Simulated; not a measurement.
Cubic perovskite KNbO3 (cubic high-temperature phase), treated with PBEsol (PAW).

Run with plane-wave cutoff 520 eV, 8×8×8 k mesh, Fermi–Dirac smearing 0.01 eV, no spin polarisation, scalar-relativistic PAW data made under PBE.

Cell (measured lattice):

KNbO$_{3}$ is modelled in the cubic space group Pm-3m (No. 221), the cubic perovskite structure, Pearson symbol cP5. Conventional cell: a = b = c = 4.0200 Å, α = β = γ = 90.00°. K on 1a is surrounded by 12 O at 2.843 Å (cuboctahedral). Nb on 1b is coordinated by 6 O at 2.010 Å (octahedral). O on 3c is surrounded by 2 Nb at 2.010 Å and 4 K at 2.843 Å (octahedral). (Neighbours: up to the widest gap in distance over summed covalent radii, below 1.35, at either atom; cation-cation and far metal-metal contacts left out.)

Task: Give the computed band gap and smallest direct gap on the k points sampled.

Result: 
- band gap: 1.48 eV
- smallest direct gap on the k points sampled: 2.14 eV

Note: held by symmetry at 0 K, a high-temperature phase can be a saddle point; cell and atoms aren't relaxed at this level (pressure -4.5 GPa).

Spin–orbit coupling is not included.

The computed numbers hold no vibrational or temperature effects.
